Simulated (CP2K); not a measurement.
**C2H8N2 (ethylenediamine) at PM3**

What is the energy change on altering one bond length of C2H8N2 (ethylenediamine) at PM3? 

The calculation is run with CP2K 2026.2.

1 further run of the same task is left out (set aside as unsound or not needed).

## 1. Starting point

The species is C2H8N2 (12 atoms), meant as a singlet with charge 0. SMILES: `NCCN`. The coordinates come from a GFN2-xTB relaxation. This is one conformer, not always the lowest.

Bond lengths: N1–C2 1.454 Å, C2–C3 1.538 Å, C3–N4 1.450 Å, N1–H5 1.016 Å, N1–H6 1.013 Å, C2–H7 1.093 Å, C2–H8 1.106 Å, C3–H9 1.092 Å, C3–H10 1.094 Å, N4–H11 1.014 Å, N4–H12 1.016 Å. Some angles: N1–C2–C3 110.4°, C2–C3–N4 115.5°, N1–C2–H7 107.6°, N1–C2–H8 113.3°, C3–C2–H7 108.7°, C3–C2–H8 108.9°, C2–N1–H5 110.6°, C2–N1–H6 110.7°, C2–C3–H9 108.6°, C2–C3–H10 108.6°.

## 2. Energy and gradient at PM3

Input file molecule.pdb:

```
HETATM    1 N    MOL A   1      -0.733   1.206  -0.682  1.00  0.00           N
HETATM    2 C    MOL A   1      -0.337   0.579   0.569  1.00  0.00           C
HETATM    3 C    MOL A   1       0.897  -0.314   0.354  1.00  0.00           C
HETATM    4 N    MOL A   1       0.671  -1.510  -0.434  1.00  0.00           N
HETATM    5 H    MOL A   1      -1.059   0.507  -1.344  1.00  0.00           H
HETATM    6 H    MOL A   1      -1.493   1.859  -0.530  1.00  0.00           H
HETATM    7 H    MOL A   1      -0.075   1.376   1.270  1.00  0.00           H
HETATM    8 H    MOL A   1      -1.141  -0.026   1.028  1.00  0.00           H
HETATM    9 H    MOL A   1       1.669   0.273  -0.148  1.00  0.00           H
HETATM   10 H    MOL A   1       1.275  -0.628   1.331  1.00  0.00           H
HETATM   11 H    MOL A   1       0.410  -1.262  -1.382  1.00  0.00           H
HETATM   12 H    MOL A   1      -0.082  -2.061  -0.032  1.00  0.00           H
END
```

Input file qs.inp:

```
&GLOBAL
 PROJECT qs
 RUN_TYPE ENERGY_FORCE
 PRINT_LEVEL MEDIUM
&END GLOBAL
&FORCE_EVAL
 METHOD QUICKSTEP
 &DFT
  # Quickstep
  &QS
   METHOD PM3
   EPS_DEFAULT 1.0E-10
   &SE
    &COULOMB
     CUTOFF [angstrom] 50
     RC_RANGE [angstrom] 0
    &END COULOMB
    &EXCHANGE
     CUTOFF [angstrom] 50
     RC_RANGE [angstrom] 0
    &END EXCHANGE
   &END SE
  &END QS
  # cluster boundary conditions
  &POISSON
   PERIODIC NONE
   POISSON_SOLVER ANALYTIC
  &END POISSON
  &SCF
   SCF_GUESS ATOMIC
   EPS_SCF 1.0E-06
   MAX_SCF 80
   &DIAGONALIZATION
    ALGORITHM STANDARD
   &END DIAGONALIZATION
   &MIXING
    METHOD DIRECT_P_MIXING
    ALPHA 0.4
   &END MIXING
  &END SCF
  # extra output
  &PRINT
   &MOMENTS
    PERIODIC F
    REFERENCE COM
    MAX_MOMENT 1
   &END MOMENTS
   &MO ON
    ENERGIES T
    OCCUPATION_NUMBERS T
    NDIGITS 6
    &EACH
     QS_SCF 0
    &END EACH
    ADD_LAST NUMERIC
   &END MO
   &HIRSHFELD OFF
   &END HIRSHFELD
  &END PRINT
 &END DFT
 # atoms, cell and kinds
 &SUBSYS
  # vacuum box
  &CELL
   ABC 15.2 15.9 14.7
   PERIODIC NONE
  &END CELL
  &TOPOLOGY
   COORD_FILE_NAME molecule.pdb
   COORD_FILE_FORMAT PDB
   CONN_FILE_FORMAT OFF
   &CENTER_COORDINATES
   &END CENTER_COORDINATES
  &END TOPOLOGY
 &END SUBSYS
 # extra output
 &PRINT
  &FORCES ON
  &END FORCES
 &END PRINT
&END FORCE_EVAL
```

The run is started by

```sh
$ OMP_NUM_THREADS=1 cp2k.psmp -i qs.inp -o qs.out
```

Output:

```text
CP2K| version string:                                       CP2K version 2026.2
[...]
 GLOBAL| Method name                                                        CP2K
[...]
 GLOBAL| Run type                                                   ENERGY_FORCE
[...]
                             - Atoms:                                         12
[...]
                             - Spherical basis functions:                     24
[...]
 Number of electrons:                                                         26
[...]
     1 P_Mix/Diag. 0.40E+00    0.0     0.80305618       -17.8383100077 -1.78E+01
[...]
    17 DIIS/Diag.  0.16E-06    0.0     0.00000023       -25.1770205968 -2.51E-12
  *** SCF run converged in    17 steps ***
  Core-core repulsion energy [eV]:                           1833.61837488330593
  Core Hamiltonian energy [eV]:                             -1038.43975095472774
  Two-electron integral energy [eV]:                        -2960.56039150519473
  Electronic energy [eV]:                                   -2518.71994670732511
  Total energy [eV]:                                         -685.10157182401940
  Atomic reference energy [eV]:                               684.97007319488455
  Heat of formation [kcal/mol]:                                -3.03243066725307
[...]
 SE_DIPOLE| Moment [Debye]          2.14328889      -0.19938203      -0.60722277
 SE_DIPOLE| Derivative [a.u.]       0.00000000       0.00000000       0.00000000
 ENERGY| Total FORCE_EVAL ( QS ) energy [hartree]            -25.177020596802933
 FORCES| Atomic forces [hartree/bohr]
 FORCES|   Atom     x               y               z               |f|
 FORCES|      1 -2.04270290E-02  9.05529144E-03 -2.18636720E-02   3.12615094E-02
 FORCES|      2  5.76313518E-03 -1.40092498E-02  4.47027578E-03   1.57941816E-02
 FORCES|      3 -9.40734350E-03  1.21728226E-02  3.90040482E-03   1.58710075E-02
 FORCES|      4 -1.36362558E-02 -1.81935575E-02 -1.36423457E-02   2.65154032E-02
 FORCES|      5  4.27507409E-03  8.66393683E-03  8.15663209E-03   1.26439988E-02
 FORCES|      6  9.31661242E-03 -7.34799715E-03 -3.21658529E-04   1.18699534E-02
 FORCES|      7  3.87057447E-04  6.16592254E-03  6.38814219E-03   8.88688781E-03
 FORCES|      8 -4.24210712E-03  4.69074283E-06  3.45162331E-03   5.46893027E-03
 FORCES|      9  1.04706821E-02  3.58261865E-03 -2.87558551E-03   1.14341301E-02
 FORCES|     10  4.83849021E-03 -2.41059498E-03  7.21203772E-03   9.01307072E-03
 FORCES|     11  3.24080436E-03 -4.36652249E-03  1.03468822E-02   1.16887682E-02
 FORCES|     12  9.42087966E-03  6.68263909E-03 -5.22273634E-03   1.26762618E-02
 FORCES| Sum    -2.01227923E-16 -1.52655666E-16 -2.49800181E-16
[...]
```

It took 1 s on 1 thread of Intel Xeon Platinum 8488C (Sapphire Rapids), shared host; peak memory 0.18 GiB.

## 3. The distorted shape, same level

Input file molecule.pdb:

```
HETATM    1 N    MOL A   1      -0.701   1.276  -0.616  1.00  0.00           N
HETATM    2 C    MOL A   1      -0.304   0.649   0.635  1.00  0.00           C
HETATM    3 C    MOL A   1       0.930  -0.244   0.420  1.00  0.00           C
HETATM    4 N    MOL A   1       0.703  -1.440  -0.368  1.00  0.00           N
HETATM    5 H    MOL A   1      -1.059   0.507  -1.344  1.00  0.00           H
HETATM    6 H    MOL A   1      -1.460   1.929  -0.464  1.00  0.00           H
HETATM    7 H    MOL A   1      -0.043   1.446   1.336  1.00  0.00           H
HETATM    8 H    MOL A   1      -1.108   0.044   1.094  1.00  0.00           H
HETATM    9 H    MOL A   1       1.701   0.343  -0.082  1.00  0.00           H
HETATM   10 H    MOL A   1       1.308  -0.558   1.397  1.00  0.00           H
HETATM   11 H    MOL A   1       0.442  -1.192  -1.316  1.00  0.00           H
HETATM   12 H    MOL A   1      -0.050  -1.991   0.034  1.00  0.00           H
END
```

Input file calc.inp:

```
&GLOBAL
   PROJECT_NAME calc
   RUN_TYPE ENERGY_FORCE
   PRINT_LEVEL MEDIUM
&END GLOBAL

&FORCE_EVAL
   METHOD Quickstep
   &DFT
      &QS
         METHOD PM3
         EPS_DEFAULT 1.0E-10
         &SE
            &COULOMB
               CUTOFF [angstrom] 50
               RC_RANGE [angstrom] 0
            &END COULOMB
            &EXCHANGE
               CUTOFF [angstrom] 50
               RC_RANGE [angstrom] 0
            &END EXCHANGE
         &END SE
      &END QS
      &POISSON
         PERIODIC NONE
         POISSON_SOLVER ANALYTIC
      &END POISSON
      &SCF
         SCF_GUESS ATOMIC
         EPS_SCF 1.0E-06
         MAX_SCF 80
         &DIAGONALIZATION
            ALGORITHM STANDARD
         &END DIAGONALIZATION
         &MIXING
            METHOD DIRECT_P_MIXING
            ALPHA 0.4
         &END MIXING
      &END SCF
      &PRINT
         &MOMENTS
            PERIODIC F
            REFERENCE COM
            MAX_MOMENT 1
         &END MOMENTS
         &MO ON
            ENERGIES T
            OCCUPATION_NUMBERS T
            NDIGITS 6
            &EACH
               QS_SCF 0
            &END EACH
            ADD_LAST NUMERIC
         &END MO
         &HIRSHFELD OFF
         &END HIRSHFELD
      &END PRINT
   &END DFT
   &SUBSYS
      &CELL
         ABC 15.2 15.9 14.7
         PERIODIC NONE
      &END CELL
      &TOPOLOGY
         COORD_FILE_NAME molecule.pdb
         COORD_FILE_FORMAT PDB
         CONN_FILE_FORMAT OFF
         &CENTER_COORDINATES
         &END CENTER_COORDINATES
      &END TOPOLOGY
   &END SUBSYS
   &PRINT
      &FORCES ON
      &END FORCES
   &END PRINT
&END FORCE_EVAL
```

The run is started by

```sh
$ OMP_NUM_THREADS=1 cp2k.psmp -i calc.inp > calc.out 2>&1
```

Output:

```text
CP2K| version string:                                       CP2K version 2026.2
[...]
 GLOBAL| Method name                                                        CP2K
[...]
 GLOBAL| Run type                                                   ENERGY_FORCE
[...]
                             - Atoms:                                         12
[...]
                             - Spherical basis functions:                     24
[...]
 Number of electrons:                                                         26
[...]
     1 P_Mix/Diag. 0.40E+00    0.0     0.80239756       -17.8767353865 -1.79E+01
[...]
    17 DIIS/Diag.  0.28E-06    0.0     0.00000038       -25.1687741051 -6.49E-12
  *** SCF run converged in    17 steps ***
  Core-core repulsion energy [eV]:                           1828.95721544687217
  Core Hamiltonian energy [eV]:                             -1037.71889099175701
  Two-electron integral energy [eV]:                        -2952.23099565537632
  Electronic energy [eV]:                                   -2513.83438881944494
  Total energy [eV]:                                         -684.87717337257288
  Atomic reference energy [eV]:                               684.97007319488455
  Heat of formation [kcal/mol]:                                 2.14232096572792
[...]
 SE_DIPOLE| Moment [Debye]          2.15315515      -0.20762276      -0.64410339
 SE_DIPOLE| Derivative [a.u.]       0.00000000       0.00000000       0.00000000
 ENERGY| Total FORCE_EVAL ( QS ) energy [hartree]            -25.168774105091444
 FORCES| Atomic forces [hartree/bohr]
 FORCES|   Atom     x               y               z               |f|
 FORCES|      1 -3.49190993E-02 -2.52810111E-02 -5.26873026E-02   6.80766103E-02
 FORCES|      2  4.95832563E-03 -1.42006773E-02  2.77363317E-03   1.52950080E-02
 FORCES|      3 -9.97695298E-03  1.19807387E-02  3.88914560E-03   1.60687007E-02
 FORCES|      4 -1.35047627E-02 -1.80990147E-02 -1.35353898E-02   2.63279268E-02
 FORCES|      5  1.89850365E-02  4.70918323E-02  4.42736629E-02   6.73663826E-02
 FORCES|      6  1.00303995E-02 -1.19245224E-02 -3.40872829E-03   1.59506293E-02
 FORCES|      7  4.97934297E-04  6.43006674E-03  6.31576208E-03   9.02676838E-03
 FORCES|      8 -4.22917146E-03  1.16234830E-04  3.20253515E-03   5.30618820E-03
 FORCES|      9  1.08033212E-02  3.75940822E-03 -3.10211664E-03   1.18519208E-02
 FORCES|     10  4.84731629E-03 -2.41496519E-03  7.21583986E-03   9.02202178E-03
 FORCES|     11  3.11219917E-03 -4.19843561E-03  1.02534308E-02   1.15084963E-02
 FORCES|     12  9.39545392E-03  6.74034548E-03 -5.19047211E-03   1.26746918E-02
 FORCES| Sum    -2.46330734E-16  4.71844785E-16  9.71445147E-17
[...]
```

Wall time 0.95 s (1 thread of Intel Xeon Platinum 8488C (Sapphire Rapids), shared host); peak memory 0.19 GiB.

## 4. What came out

Level: PM3.

| quantity | value |
| --- | --- |
| first shape: total energy | -25.17702 Eh |
| first shape: dipole moment | 2.24 D |
| first shape: HOMO energy | -9.41 eV |
| first shape: heat of formation at this unrelaxed shape | -3.0 kcal/mol |
| first shape: largest force on an atom | 1.608 eV/Å |
| distorted shape: total energy | -25.16877 Eh |
| distorted shape: dipole moment | 2.26 D |
| distorted shape: HOMO energy | -9.41 eV |
| distorted shape: heat of formation at this unrelaxed shape | 2.1 kcal/mol |
| distorted shape: largest force on an atom | 3.501 eV/Å |
| energy change with the N1–H5 bond stretched from 1.016 to 1.118 Å | 0.224 eV |

What this shows: With the N1–H5 bond stretched from 1.016 to 1.118 Å the energy rises by 0.22 eV (5.2 kcal/mol). The first shape isn't relaxed at this level, so the change isn't measured from a minimum. The largest force (first shape) is 1.61 eV/Å: the shape isn't a stationary point for this species at this level.
